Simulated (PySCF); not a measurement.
# MgH (SMILES [MgH]): UCCSD(T)/ccECP-cc-pVTZ (core potential)

What is the energy change on altering one bond length of MgH at UCCSD(T)/ccECP-cc-pVTZ (core potential)? 

The results are computed with PySCF 2.14.0.

6 further runs of the same task are left out: 6 set aside as unsound or not needed.

## (1) The structure to begin with

MgH: 2 atoms, total charge 0, spin state doublet. As SMILES, `[MgH]`. The shape is that of a PBE0-D4/def2-TZVP optimisation.

Bond lengths: Mg1–H2 1.743 Å.

## (2) A single-point energy at UCCSD(T)/ccECP-cc-pVTZ (core potential)

Input file run.py:

```python
from pyscf import gto, scf, cc

molecule = gto.M(
    atom='''
Mg    -0.742670     0.243830    -0.385720
H      0.742670    -0.243830     0.385720
''',
    ecp={'Mg': 'ccecp', 'H': 'ccecp'},
    max_memory=1860,
    verbose=4,
    spin=1,
    basis='ccecp-cc-pvtz',
)

mf = scf.UHF(molecule)
mf.conv_tol = 1e-10
mf.kernel()
if not mf.converged:
    mf = mf.newton().run(mf.mo_coeff, mf.mo_occ)

mycc = cc.CCSD(mf)
mycc.kernel()
e_t = mycc.ccsd_t()
etot = mycc.e_tot + e_t
print(f'total energy: {etot:.8f} hartree')
```

Started as:

```
OMP_NUM_THREADS=1 python run.py
```

The program printed:

```text
PySCF version 2.14.0

[INPUT] num. atoms = 2
[INPUT] num. electrons = 3
[INPUT] charge = 0
[INPUT] spin (= nelec alpha-beta = 2S) = 1
[INPUT] symmetry False subgroup None
[INPUT] Mole.unit = angstrom
[INPUT] Symbol           X                Y                Z      unit          X                Y                Z       unit  Magmom
[INPUT]  1 Mg    -0.742670000000   0.243830000000  -0.385720000000 AA   -1.403442900931   0.460771920953  -0.728905160767 Bohr   0.0
[INPUT]  2 H      0.742670000000  -0.243830000000   0.385720000000 AA    1.403442900931  -0.460771920953   0.728905160767 Bohr   0.0

nuclear repulsion = 0.607091085626908
number of shells = 15
number of NR pGTOs = 86
number of NR cGTOs = 43
basis = ccecp-cc-pvtz
ecp = {'Mg': 'ccecp', 'H': 'ccecp'}

******** <class 'pyscf.scf.uhf.UHF'> ********
method = UHF
initial guess = minao
damping factor = 0
level_shift factor = 0
DIIS = <class 'pyscf.scf.diis.CDIIS'>
diis_start_cycle = 1
diis_space = 8
diis_damp = 0
SCF conv_tol = 1e-10
SCF conv_tol_grad = None
SCF max_cycles = 50
direct_scf = True
direct_scf_tol = 1e-13
number electrons alpha = 2  beta = 1
Set gradient conv threshold to 1e-05
init E= -1.19208527114947
[... the frontier-level lines of each cycle are left out ...]

cycle= 1 E= -1.31068187239914  delta_E= -0.119  |g|= 0.0736  |ddm|=  1.4
[... 40 lines left out ...]
converged SCF energy = -1.33054802855369  <S^2> = 0.76095412  2S+1 = 2.0109243
[... 1 line left out ...]
******** <class 'pyscf.cc.uccsd.UCCSD'> ********
CC2 = 0
CCSD nocc = (np.int64(2), np.int64(1)), nmo = (43, 43)
max_cycle = 50
direct = 0
conv_tol = 1e-07
conv_tol_normt = 1e-06
diis_space = 6
diis_start_cycle = 0
diis_start_energy_diff = 1e+09
Init t2, MP2 energy = -0.0306538746078358
Init E_corr(UCCSD) = -0.0306538746094407
cycle = 1  E_corr(UCCSD) = -0.0369588208823501  dE = -0.00630494627  norm(t1,t2) = 0.0413335
cycle = 2  E_corr(UCCSD) = -0.039147681764871  dE = -0.00218886088  norm(t1,t2) = 0.0193937
cycle = 3  E_corr(UCCSD) = -0.0408295895521053  dE = -0.00168190779  norm(t1,t2) = 0.0111151
cycle = 4  E_corr(UCCSD) = -0.0407833865547647  dE = 4.62029973e-05  norm(t1,t2) = 0.0038244
cycle = 5  E_corr(UCCSD) = -0.0408020472264204  dE = -1.86606717e-05  norm(t1,t2) = 0.0013307
cycle = 6  E_corr(UCCSD) = -0.0408123921822595  dE = -1.03449558e-05  norm(t1,t2) = 0.000547022
cycle = 7  E_corr(UCCSD) = -0.0408100863566494  dE = 2.30582561e-06  norm(t1,t2) = 0.00015623
cycle = 8  E_corr(UCCSD) = -0.0408112185413774  dE = -1.13218473e-06  norm(t1,t2) = 3.96075e-05
cycle = 9  E_corr(UCCSD) = -0.0408112473026842  dE = -2.87613067e-08  norm(t1,t2) = 1.47049e-05
cycle = 10  E_corr(UCCSD) = -0.0408109649954024  dE = 2.82307282e-07  norm(t1,t2) = 4.90179e-06
cycle = 11  E_corr(UCCSD) = -0.0408108349050446  dE = 1.30090358e-07  norm(t1,t2) = 1.58339e-06
cycle = 12  E_corr(UCCSD) = -0.0408108330630229  dE = 1.84202166e-09  norm(t1,t2) = 4.98797e-07
UCCSD converged
E(UCCSD) = -1.371358861616712  E_corr = -0.04081083306302292
UCCSD(T) correction = -0.000488142203616059
total energy: -1.37184700 hartree
```

It took 2.1 s on 1 thread of Arm Neoverse V1, shared host; peak memory 0.26 GiB.

## (3) The distorted shape at the same level

Input file run.py:

```python
from pyscf import gto, scf, cc

mol = gto.Mole()
mol.atom = 'Mg -3.416284 1.121619 -1.774313; H 0.742670 -0.243830 0.385720'
mol.basis = 'ccecp-cc-pvtz'
mol.spin = 1
mol.verbose = 3
mol.ecp = 'ccecp'
mol.charge = 0
mol.max_memory = 1860
mol.build()

mf = scf.UHF(mol)
mf.conv_tol = 1e-10
mf.kernel()
if not mf.converged:
    mf = mf.newton().run(mf.mo_coeff, mf.mo_occ)

mycc = cc.CCSD(mf)
mycc.kernel()
e_t = mycc.ccsd_t()
energy = mycc.e_tot + e_t
print(f'total energy: {energy:.8f} hartree')
```

Started as:

```
OMP_NUM_THREADS=1 python run.py
```

The program printed:

```text
converged SCF energy = -1.2883071079764  <S^2> = 0.75027748  2S+1 = 2.0002775
E(UCCSD) = -1.32243804934541  E_corr = -0.03413094136901142
UCCSD(T) correction = -6.06510038409778e-06
total energy: -1.32244411 hartree
```

It took 2.2 s on 1 thread of Arm Neoverse V1, shared host; peak memory 0.26 GiB.

## (4) Results

Level: UCCSD(T)/ccECP-cc-pVTZ (core potential).

| quantity | value |
| --- | --- |
| first shape: total energy | -1.37185 Eh |
| first shape: dipole moment (Hartree–Fock density) | 1.44 D |
| first shape: HOMO energy (Hartree–Fock orbitals) (highest over α and β) | -7.12 eV |
| first shape: LUMO energy (Hartree–Fock orbitals) (lowest over α and β) | 0.54 eV |
| first shape: correlation energy | -41.3 mEh |
| first shape: (T) correction | -0.49 mEh |
| first shape: ⟨S²⟩ of the reference determinant | 0.761 |
| first shape: T1 diagnostic | 0.019 |
| distorted shape: total energy | -1.32244 Eh |
| distorted shape: dipole moment (Hartree–Fock density) | 0.01 D |
| distorted shape: HOMO energy (Hartree–Fock orbitals) (highest over α and β) | -6.90 eV |
| distorted shape: LUMO energy (Hartree–Fock orbitals) (lowest over α and β) | 0.69 eV |
| distorted shape: correlation energy | -34.1 mEh |
| distorted shape: (T) correction | -0.01 mEh |
| distorted shape: ⟨S²⟩ of the reference determinant | 0.750 |
| distorted shape: T1 diagnostic | 0.011 |
| energy change with the Mg1–H2 bond stretched from 1.743 to 4.881 Å | 1.344 eV |

**Reading.** With the Mg1–H2 bond stretched from 1.743 to 4.881 Å the energy rises by 1.34 eV (31 kcal/mol). The first shape isn't relaxed at this level, so the change isn't measured from a minimum. The triples (first shape) make up 1.2 % of the correlation energy. The triples (distorted shape) make up 0.0 % of the correlation energy.
